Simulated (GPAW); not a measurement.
# SiH4 (silane): a chain of runs, part 2 of 2

GPAW 26.7.0. Earlier steps stand in the parts before.

### Step 3. Vibrational wavenumbers at optPBE-vdW/plane waves (scalar-relativistic datasets, plane-wave cutoff 500 eV, shape nonlinear) (run 2)

relaxed.xyz

```xyz
5
Lattice="12.0 0.0 0.0 0.0 12.0 0.0 0.0 0.0 12.0" Properties=species:S:1:pos:R:3:magmoms:R:1:forces:R:3 free_energy=-27.73802050471935 energy=-27.73802050471935 dipole="-0.00011293554445952502 0.00021951798059154402 -6.826521302974366e-05" magmom=0.0 pbc="F F F"
Si       6.16737674       5.68848110       6.18753850       0.00000000      -0.00180959      -0.00485824       0.00035378
H        7.13747114       5.00136520       7.08690220       0.00000000       0.00270314      -0.00007389       0.00335685
H        4.83500031       5.75574566       6.85346990       0.00000000       0.00180699       0.00006636      -0.00358356
H        6.04900078       4.92594630       4.91177181       0.00000000      -0.00313478       0.00286903       0.00100558
H        6.64915754       7.06935822       5.89879777       0.00000000       0.00027094       0.00180350      -0.00100202
```

molecule.py

```python
from ase.io import read
from ase.thermochemistry import IdealGasThermo
from ase.vibrations import Vibrations
from gpaw import GPAW, PW

# Atomic positions
atoms = read('relaxed.xyz')

# Ground state
dft = GPAW(mode=PW(500),
           xc={'name': 'optPBE-vdW', 'backend': 'libvdwxc'},
           convergence={'density': 1e-05},
           maxiter=120,
           symmetry='off',
           txt='molecule.txt')
atoms.calc = dft

energy = atoms.get_potential_energy()
vib = Vibrations(atoms, delta=0.01)
vib.run()
vib.summary()
freqs = vib.get_frequencies()
zpe = vib.get_zero_point_energy()

thermo = IdealGasThermo(vib_energies=vib.get_energies(), potentialenergy=energy, atoms=atoms, geometry='nonlinear',
                        symmetrynumber=12, spin=0.0, ignore_imag_modes=True)
H = thermo.get_enthalpy(600.0, verbose=False)
S = thermo.get_entropy(600.0, 1000.0, verbose=False)
G = thermo.get_gibbs_energy(temperature=600.0, pressure=1000.0)
```

Run with:

```bash
$ python3 -u molecule.py | tee molecule.out
```

The program printed:

```text
---------------------
  #    meV     cm^-1
---------------------
  0    2.0i     16.4i
  1    1.2i      9.7i
  2    0.6i      5.2i
  3    1.0       8.1
  4    3.9      31.9
  5    4.5      36.6
  6  110.7     893.1
  7  110.8     893.3
  8  110.8     893.6
  9  118.0     951.4
 10  118.1     952.2
 11  270.3    2179.7
 12  271.4    2189.2
 13  271.5    2189.8
 14  271.6    2190.4
---------------------
Zero-point energy: 0.831 eV
Enthalpy components at T = 600.00 K:
===============================
Enthalpy components at T = 600.00 K:
===============================
E_pot                -27.738 eV
E_ZPE                  0.827 eV
Cv_trans (0->T)        0.078 eV
Cv_rot (0->T)          0.078 eV
Cv_vib (0->T)          0.077 eV
-------------------------------
U                    -26.680 eV
===============================
(C_v -> C_p)           0.052 eV
-------------------------------
H                    -26.628 eV
===============================

Entropy components at T = 600.00 K and P = 1000.0 Pa:
=================================================
{"":15s}{"S":13s}     {"T*S:13s}
S_trans (1 bar)    0.0017273 eV/K        1.036 eV
S_rot              0.0006102 eV/K        0.366 eV
S_elec             0.0000000 eV/K        0.000 eV
S_vib              0.0001806 eV/K        0.108 eV
S (1 bar -> P)     0.0003968 eV/K        0.238 eV
-------------------------------------------------
S                  0.0029150 eV/K        1.749 eV
=================================================

Free energy components at T = 600.00 K and P = 1000.0 Pa:
=======================
    H        -26.628 eV
 -T*S         -1.749 eV
-----------------------
    G        -28.377 eV
=======================
```

molecule.txt, shortened:

```text
[...]
  mode=PW(ecut=500.0),
[...]
Number of symmetries: 1
[...]
  Number of IBZ points: 1
[...]
Cutoff: 500.0 eV
Spin-components: 1 (collinear spins)
Bands:           8
[...]
  Valence electrons: 8.0
[...]
  Grid points: [63 63 63]
  Charge: 0.0  # |e|
[...]
    cutoffs:
[...]
occupation numbers:
  # Zero width
[...]
xc functional:
  name: vdW-optPBE with libvdwxc
[...]
|iter     |     time |      energy | eigst |  dens |
[...]
|iter:   1| 00:00:03 |  -29.023010 | +0.64 |       |
[...]
Converged in 10 steps
[...]
dipole moment: (-0.000136, 0.000190, -0.000096)  # |e|*Ang
Fermi level: -4.638
[...]
Converged in 8 steps
[...]
|iter:   8| 00:13:47 |  -27.737890c| -8.54c| -5.44c|
Converged in 8 steps
[...]
Energy contributions relative to reference atoms: (reference = -7936.304899)
Energy contributions:
  Kinetic:          21.491608
  Coulomb:         -23.848537
  Zero:             -0.010910
  External:          0.000000
  Xc:              -25.370051
  Entropy:           0.000000
  Spinorbit:         0.000000
  ----------------------------
  Free energy:     -27.737890
  Extrapolated:    -27.737890
dipole moment: (-0.000092, 0.000310, -0.002211)  # |e|*Ang
Fermi level: -4.635
Eigenvalues  # (at kpt = [0.000, 0.000, 0.000])
| band index |      eig [eV] | occ [0-2] |
|------------|---------------|-----------|
|          0 |       -13.357 |     2.000 |
|          1 |        -8.495 |     2.000 |
|          2 |        -8.478 |     2.000 |
|          3 |        -8.473 |     2.000 |
|          4 |        -0.796 |     0.000 |
|          5 |        -0.137 |     0.000 |
|          6 |        -0.111 |     0.000 |
|          7 |        -0.100 |     0.000 |
Gap: 7.677 eV
Transition (v -> c):
[...]
Forces  # eV/Ang
|        x |        y |        z |
|----------|----------|----------|
| -0.01059 | -0.02955 |  0.02893 |  # Si   0
|  0.00047 | -0.00731 |  0.00316 |  # H    1
| -0.00018 | -0.00521 | -0.00419 |  # H    2
|  0.00039 |  0.01284 | -0.00278 |  # H    3
|  0.00987 |  0.02903 | -0.02512 |  # H    4
Force computation time: 0.659  # s
timing:  # [seconds]
  Total:  828.294  # ━━━━━━━━━━━━━━━━━━━━━━━━━━━━━━━━━━━━━━━━━━━━━━━━━━━━━━━━
  Init:     3.428  #
  SCF:    711.238  # ━━━━━━━━━━━━━━━━━━━━━━━━━━━━━━━━━━━━━━━━━━━━━━━━
  Forces:  21.223  # ━╸
  Move:    91.284  # ━━━━━━
```

Run time: 14 min. Hardware: 1 thread of Arm Neoverse V1, shared host; peak memory 1 GiB.

### Step 4. What came out

What follows sums up all 2 parts.

| quantity | value |
| --- | --- |
| run 1, optPBE-vdW/plane waves: energy as printed (from the program's reference atoms) | -27.7380 eV |
| run 1, optPBE-vdW/plane waves: dipole moment | 0.00 D |
| run 1, optPBE-vdW/plane waves: HOMO energy (from the vacuum level) | -8.63 eV |
| run 1, optPBE-vdW/plane waves: LUMO energy (from the vacuum level) | -0.95 eV |
| run 1, optPBE-vdW/plane waves: HOMO–LUMO gap | 7.68 eV |
| run 2, optPBE-vdW/plane waves: lowest harmonic wavenumber | 893 cm⁻¹ |
| run 2, optPBE-vdW/plane waves: highest harmonic wavenumber | 2190 cm⁻¹ |
| run 2, optPBE-vdW/plane waves: zero-point energy | 79.7 kJ/mol |
| run 2, optPBE-vdW/plane waves: ideal-gas entropy at 600 K and 1000 Pa (symmetry number 12 as used) | 67.2 cal/(mol K) |

The optimisation (run 1, optPBE-vdW/plane waves) took 5 steps and changed the energy by -0.088 eV. All 9 modes (run 2, optPBE-vdW/plane waves) are real, so the shape is a minimum at this level.
